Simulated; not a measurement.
Spin states of BF, started from a rough parent molecule geometry. Each multiplicity (1, 3) was relaxed separately, from its own r2SCANh/def2-TZVP geometry; that of the singlet:

```xyz
2

B     -0.3357    -0.2787    -0.4569
F      0.3357     0.2787     0.4569
```

Charge 0. Energies are electronic, without zero-point terms. Runs at multiplicity 5 are not shown (unconverged, doubtful or too high), so this orders the listed states alone. The multiplicity alone is fixed; the spatial state is the one that the search reached.

Results with frozen-core MP2/def2-TZVP (restricted for the singlet, unrestricted otherwise):

```
state    ΔE (kcal/mol)  <S²> of the reference  point group     bonding  Hessian
-------  -------------  ---------------------  -----------  ----------  -------
singlet            0.0                   0.00          C∞v  same bonds  minimum
triplet           76.8                   2.00          C∞v  same bonds  minimum
```

- singlet: Bond lengths (Å): B1–F2 1.269.
- triplet: Bond lengths (Å): B1–F2 1.319.
